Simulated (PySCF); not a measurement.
# BH6NO: core binding energies at several levels of theory, part 2 of 2

PySCF 2.14.0. Atoms count from 0.

### 8 X-ray photoelectron lines: SCAN, X2C

The job: settings as JSON, then the geometry in Å.

```
{"job": {"kind": "xps", "basis": "pcX-1"}, "charge": 0, "multiplicity": 1}
N     -0.969508     0.031546     0.283615
B      0.619690    -0.375368    -0.111248
O      1.060261     0.626405    -1.025290
H     -1.030197     0.923766     0.776108
H     -1.504869     0.117692    -0.581524
H     -1.402447    -0.689708     0.861104
H      1.178745    -0.413227     0.988911
H      0.454796    -1.479677    -0.629122
H      1.652421     1.245369    -0.595656
```

Method: delta-SCF UKS SCAN, pcX-1 on the ionised atom, pcseg-1 elsewhere, spin-free X2C.

The log of the run:

```text
ground state, core basis on atom 0 (N), 82 functions
  cycle   1  E = -158.34910865  |g| = 7.18e-01
  cycle   2  E = -158.06436570  |g| = 1.37e+00
  cycle   3  E = -158.45651035  |g| = 1.39e-01
  cycle   4  E = -158.46011298  |g| = 6.69e-02
  cycle   5  E = -158.46101994  |g| = 1.67e-02
  cycle   6  E = -158.46108116  |g| = 4.53e-03
  cycle   7  E = -158.46108528  |g| = 5.93e-04
  cycle   8  E = -158.46108535  |g| = 1.17e-04
  E(ground) = -158.46528795 Eh
hole in N 1s of atom 0
  cycle   1  E = -142.80761894  |g| = 1.85e+00
  cycle   2  E = -141.85825354  |g| = 2.15e+00
  cycle   3  E = -143.31140714  |g| = 6.50e-01
  cycle   4  E = -143.41226320  |g| = 4.09e-01
  cycle   5  E = -143.47163272  |g| = 7.57e-02
  cycle   6  E = -143.47381078  |g| = 1.25e-02
  cycle   7  E = -143.47389957  |g| = 4.72e-03
  cycle   8  E = -143.47391441  |g| = 1.27e-03
  cycle   9  E = -143.47391641  |g| = 3.45e-04
  E(ion) = -143.47866596 Eh   <S^2> = 0.7642   hole on atom = 1.000   binding energy = 407.807 eV
ground state, core basis on atom 1 (B), 82 functions
  cycle   1  E = -158.45941825  |g| = 3.85e-02
  cycle   2  E = -158.45914958  |g| = 4.82e-02
  cycle   3  E = -158.45965524  |g| = 5.56e-03
  cycle   4  E = -158.45966130  |g| = 2.41e-03
  cycle   5  E = -158.45966100  |g| = 5.06e-04
  cycle   6  E = -158.45966233  |g| = 1.25e-04
  E(ground) = -158.46733978 Eh
hole in B 1s of atom 1
  cycle   1  E = -150.89385524  |g| = 1.16e+00
  cycle   2  E = -150.48200138  |g| = 1.37e+00
  cycle   3  E = -151.23998952  |g| = 3.32e-01
  cycle   4  E = -151.26965601  |g| = 2.14e-01
  cycle   5  E = -151.28642654  |g| = 3.59e-02
  cycle   6  E = -151.28682487  |g| = 1.74e-02
  cycle   7  E = -151.28694584  |g| = 5.93e-03
  cycle   8  E = -151.28696729  |g| = 1.24e-03
  cycle   9  E = -151.28696926  |g| = 6.18e-04
  cycle  10  E = -151.28696986  |g| = 1.42e-04
  E(ion) = -151.29580128 Eh   <S^2> = 0.7685   hole on atom = 1.000   binding energy = 195.148 eV
ground state, core basis on atom 2 (O), 82 functions
  cycle   1  E = -158.46172168  |g| = 2.50e-02
  cycle   2  E = -158.46170818  |g| = 1.55e-02
  cycle   3  E = -158.46172878  |g| = 1.14e-02
  cycle   4  E = -158.46175025  |g| = 1.95e-03
  cycle   5  E = -158.46175098  |g| = 2.95e-04
  E(ground) = -158.46457039 Eh
hole in O 1s of atom 2
  cycle   1  E = -137.92247246  |g| = 2.21e+00
  cycle   2  E = -137.66639440  |g| = 2.04e+00
  cycle   3  E = -138.67951660  |g| = 3.38e-01
  cycle   4  E = -138.70651508  |g| = 7.25e-02
  cycle   5  E = -138.70811417  |g| = 3.81e-02
  cycle   6  E = -138.70873079  |g| = 5.74e-03
  cycle   7  E = -138.70874451  |g| = 1.29e-03
  cycle   8  E = -138.70874534  |g| = 4.77e-04
  E(ion) = -138.71418574 Eh   <S^2> = 0.7606   hole on atom = 1.000   binding energy = 537.435 eV
```

It took 7.3 s on 1 thread of Arm Neoverse V1, shared host; peak memory 0.41 GiB.

Binding energies by hole, beside the orbital energy of the ground state; the difference holds orbital relaxation and, for a density functional, its self-interaction error:

| hole | stands for | environment | ΔSCF (eV) | −ε (eV) | ⟨S²⟩ |
| --- | --- | --- | --- | --- | --- |
| N1s on N0 | N0 | donor nitrogen of a Lewis adduct | 407.81 | 387.8 | 0.764 |
| B1s on B1 | B1 | boron bonded to N, O, 2 H | 195.15 | 178.9 | 0.769 |
| O1s on O2 | O2 | oxygen bonded to B, H | 537.44 | 514.9 | 0.761 |

### 9 Core holes by ΔSCF: SCAN, X2C

The job, as its differences from that of step 8:

```diff
@@ -1,2 +1,2 @@
-{"job": {"kind": "xps", "basis": "pcX-1"}, "charge": 0, "multiplicity": 1}
+{"job": {"kind": "xps", "basis": "def2-TZVP"}, "charge": 0, "multiplicity": 1}
 N     -0.969508     0.031546     0.283615
```

Method: delta-SCF UKS SCAN, def2-TZVP on the ionised atom, pcseg-1 elsewhere, spin-free X2C.

The log of the run:

```text
ground state, core basis on atom 0 (N), 89 functions
  cycle   1  E = -158.37630694  |g| = 7.23e-01
  cycle   2  E = -158.05528414  |g| = 1.43e+00
  cycle   3  E = -158.48539078  |g| = 1.47e-01
  cycle   4  E = -158.48921394  |g| = 7.53e-02
  cycle   5  E = -158.49037656  |g| = 1.75e-02
  cycle   6  E = -158.49044456  |g| = 4.71e-03
  cycle   7  E = -158.49044964  |g| = 7.04e-04
  cycle   8  E = -158.49045150  |g| = 1.55e-04
  E(ground) = -158.49514707 Eh
hole in N 1s of atom 0
  cycle   1  E = -142.83718190  |g| = 1.79e+00
  cycle   2  E = -142.04424505  |g| = 1.95e+00
  cycle   3  E = -143.32815365  |g| = 6.41e-01
  cycle   4  E = -143.43383188  |g| = 3.85e-01
  cycle   5  E = -143.48659743  |g| = 6.91e-02
  cycle   6  E = -143.48845653  |g| = 9.24e-03
  cycle   7  E = -143.48850573  |g| = 3.95e-03
  cycle   8  E = -143.48851702  |g| = 1.23e-03
  cycle   9  E = -143.48851859  |g| = 3.23e-04
  E(ion) = -143.49318452 Eh   <S^2> = 0.7634   hole on atom = 1.000   binding energy = 408.224 eV
ground state, core basis on atom 1 (B), 89 functions
  cycle   1  E = -158.47618893  |g| = 3.18e-02
  cycle   2  E = -158.47614887  |g| = 3.08e-02
  cycle   3  E = -158.47635662  |g| = 7.94e-03
  cycle   4  E = -158.47636787  |g| = 3.09e-03
  cycle   5  E = -158.47637005  |g| = 2.95e-04
  E(ground) = -158.48387871 Eh
hole in B 1s of atom 1
  cycle   1  E = -150.90790352  |g| = 1.14e+00
  cycle   2  E = -150.53744975  |g| = 1.26e+00
  cycle   3  E = -151.23578848  |g| = 3.53e-01
  cycle   4  E = -151.27573462  |g| = 1.97e-01
  cycle   5  E = -151.29040097  |g| = 3.30e-02
  cycle   6  E = -151.29074763  |g| = 1.64e-02
  cycle   7  E = -151.29086860  |g| = 3.89e-03
  cycle   8  E = -151.29088335  |g| = 1.24e-03
  cycle   9  E = -151.29088521  |g| = 6.02e-04
  cycle  10  E = -151.29088617  |g| = 1.28e-04
  E(ion) = -151.30019887 Eh   <S^2> = 0.7657   hole on atom = 1.000   binding energy = 195.478 eV
ground state, core basis on atom 2 (O), 89 functions
  cycle   1  E = -158.50603491  |g| = 4.29e-02
  cycle   2  E = -158.50544776  |g| = 7.08e-02
  cycle   3  E = -158.50629299  |g| = 5.81e-03
  cycle   4  E = -158.50629873  |g| = 1.62e-03
  cycle   5  E = -158.50630047  |g| = 4.17e-04
  E(ground) = -158.50958434 Eh
hole in O 1s of atom 2
  cycle   1  E = -137.95779643  |g| = 2.13e+00
  cycle   2  E = -137.73104221  |g| = 1.83e+00
  cycle   3  E = -138.68772560  |g| = 3.86e-01
  cycle   4  E = -138.72933685  |g| = 7.58e-02
  cycle   5  E = -138.73125325  |g| = 3.56e-02
  cycle   6  E = -138.73179895  |g| = 4.81e-03
  cycle   7  E = -138.73180991  |g| = 1.29e-03
  cycle   8  E = -138.73181095  |g| = 4.72e-04
  E(ion) = -138.73732019 Eh   <S^2> = 0.7605   hole on atom = 1.000   binding energy = 538.031 eV
```

It took 8.3 s on 1 thread of Arm Neoverse V1, shared host; peak memory 0.41 GiB.

The holes in one table. −ε is the ground-state orbital energy:

| hole | stands for | environment | ΔSCF (eV) | −ε (eV) | ⟨S²⟩ |
| --- | --- | --- | --- | --- | --- |
| N1s on N0 | N0 | donor nitrogen of a Lewis adduct | 408.22 | 387.8 | 0.763 |
| B1s on B1 | B1 | boron bonded to N, O, 2 H | 195.48 | 179.0 | 0.766 |
| O1s on O2 | O2 | oxygen bonded to B, H | 538.03 | 515.1 | 0.760 |

### 10 X-ray photoelectron lines: SCAN, non-relativistic

The job, as its differences from that of step 9:

```diff
@@ -1,2 +1,2 @@
-{"job": {"kind": "xps", "basis": "def2-TZVP"}, "charge": 0, "multiplicity": 1}
+{"job": {"kind": "xps", "x2c": false}, "charge": 0, "multiplicity": 1}
 N     -0.969508     0.031546     0.283615
```

Level: delta-SCF UKS SCAN, pcX-2 on the ionised atom, pcseg-1 elsewhere, non-relativistic.

The log of the run:

```text
ground state, core basis on atom 0 (N), 103 functions
  cycle   1  E = -158.29493282  |g| = 7.19e-01
  cycle   2  E = -157.99712901  |g| = 1.39e+00
  cycle   3  E = -158.40240154  |g| = 1.43e-01
  cycle   4  E = -158.40603100  |g| = 7.34e-02
  cycle   5  E = -158.40711694  |g| = 1.73e-02
  cycle   6  E = -158.40718177  |g| = 4.71e-03
  cycle   7  E = -158.40718700  |g| = 6.74e-04
  cycle   8  E = -158.40718742  |g| = 1.46e-04
  E(ground) = -158.41137985 Eh
hole in N 1s of atom 0
  cycle   1  E = -142.75939495  |g| = 1.85e+00
  cycle   2  E = -141.87338594  |g| = 2.15e+00
  cycle   3  E = -143.28649111  |g| = 6.12e-01
  cycle   4  E = -143.36412254  |g| = 4.20e-01
  cycle   5  E = -143.42787152  |g| = 7.05e-02
  cycle   6  E = -143.42972954  |g| = 1.09e-02
  cycle   7  E = -143.42979602  |g| = 4.87e-03
  cycle   8  E = -143.42981192  |g| = 1.30e-03
  cycle   9  E = -143.42981405  |g| = 3.84e-04
  E(ion) = -143.43423934 Eh   <S^2> = 0.7647   hole on atom = 1.000   binding energy = 407.549 eV
ground state, core basis on atom 1 (B), 103 functions
  cycle   1  E = -158.39041112  |g| = 4.04e-02
  cycle   2  E = -158.39039278  |g| = 2.54e-02
  cycle   3  E = -158.39052717  |g| = 1.09e-02
  cycle   4  E = -158.39055049  |g| = 4.50e-03
  cycle   5  E = -158.39055360  |g| = 2.64e-04
  E(ground) = -158.39837641 Eh
hole in B 1s of atom 1
  cycle   1  E = -150.82391431  |g| = 1.17e+00
  cycle   2  E = -150.38571879  |g| = 1.41e+00
  cycle   3  E = -151.17364548  |g| = 3.32e-01
  cycle   4  E = -151.20219034  |g| = 2.18e-01
  cycle   5  E = -151.21947776  |g| = 3.71e-02
  cycle   6  E = -151.21988581  |g| = 1.85e-02
  cycle   7  E = -151.22002092  |g| = 6.32e-03
  cycle   8  E = -151.22004398  |g| = 1.36e-03
  cycle   9  E = -151.22004608  |g| = 6.93e-04
  cycle  10  E = -151.22004681  |g| = 1.74e-04
  E(ion) = -151.22871957 Eh   <S^2> = 0.7691   hole on atom = 1.000   binding energy = 195.096 eV
ground state, core basis on atom 2 (O), 103 functions
  cycle   1  E = -158.42368954  |g| = 5.80e-02
  cycle   2  E = -158.42336939  |g| = 5.39e-02
  cycle   3  E = -158.42373615  |g| = 2.74e-02
  cycle   4  E = -158.42385757  |g| = 2.66e-03
  cycle   5  E = -158.42386091  |g| = 4.39e-04
  E(ground) = -158.42678441 Eh
hole in O 1s of atom 2
  cycle   1  E = -137.88767113  |g| = 2.21e+00
  cycle   2  E = -137.62230232  |g| = 2.08e+00
  cycle   3  E = -138.66020145  |g| = 3.28e-01
  cycle   4  E = -138.68419718  |g| = 7.34e-02
  cycle   5  E = -138.68566586  |g| = 4.34e-02
  cycle   6  E = -138.68647168  |g| = 5.88e-03
  cycle   7  E = -138.68648722  |g| = 1.34e-03
  cycle   8  E = -138.68648815  |g| = 4.91e-04
  E(ion) = -138.69132501 Eh   <S^2> = 0.7612   hole on atom = 1.000   binding energy = 537.029 eV
```

Wall time 9.2 s (1 thread of Arm Neoverse V1, shared host); peak memory 0.41 GiB.

Binding energies by hole, beside the orbital energy of the ground state; the difference holds orbital relaxation and, for a density functional, its self-interaction error:

| hole | stands for | environment | ΔSCF (eV) | −ε (eV) | ⟨S²⟩ |
| --- | --- | --- | --- | --- | --- |
| N1s on N0 | N0 | donor nitrogen of a Lewis adduct | 407.55 | 387.7 | 0.765 |
| B1s on B1 | B1 | boron bonded to N, O, 2 H | 195.10 | 179.0 | 0.769 |
| O1s on O2 | O2 | oxygen bonded to B, H | 537.03 | 514.9 | 0.761 |

### 11 Results

The summary covers parts 1 to 2.

```
                                          quantity                  value
                                       point group                     C1
              rotational constants (main isotopes)  30.80, 8.24, 7.29 GHz
                  N1s binding energies, SCAN/pcX-2           N0 407.76 eV
                  B1s binding energies, SCAN/pcX-2           B1 195.14 eV
                  O1s binding energies, SCAN/pcX-2           O2 537.41 eV
                 N1s binding energies, B3LYP/pcX-2           N0 407.71 eV
                 B1s binding energies, B3LYP/pcX-2           B1 195.47 eV
                 O1s binding energies, B3LYP/pcX-2           O2 537.23 eV
                  N1s binding energies, PBE0/pcX-2           N0 407.22 eV
                  B1s binding energies, PBE0/pcX-2           B1 194.73 eV
                  O1s binding energies, PBE0/pcX-2           O2 536.69 eV
                   N1s binding energies, PBE/pcX-2           N0 406.83 eV
                   B1s binding energies, PBE/pcX-2           B1 194.33 eV
                   O1s binding energies, PBE/pcX-2           O2 536.45 eV
                    N1s binding energies, HF/pcX-2           N0 407.54 eV
                    B1s binding energies, HF/pcX-2           B1 195.26 eV
                    O1s binding energies, HF/pcX-2           O2 536.73 eV
                  N1s binding energies, SCAN/pcX-1           N0 407.81 eV
                  B1s binding energies, SCAN/pcX-1           B1 195.15 eV
                  O1s binding energies, SCAN/pcX-1           O2 537.44 eV
              N1s binding energies, SCAN/def2-TZVP           N0 408.22 eV
              B1s binding energies, SCAN/def2-TZVP           B1 195.48 eV
              O1s binding energies, SCAN/def2-TZVP           O2 538.03 eV
N1s binding energies, SCAN/pcX-2, non-relativistic           N0 407.55 eV
B1s binding energies, SCAN/pcX-2, non-relativistic           B1 195.10 eV
O1s binding energies, SCAN/pcX-2, non-relativistic           O2 537.03 eV
```

**Reading.** Relaxing lowered the energy by 0.111 eV in 9 steps; the close pair that moved most is N0–B1, from 1.763 to 1.687 Å.
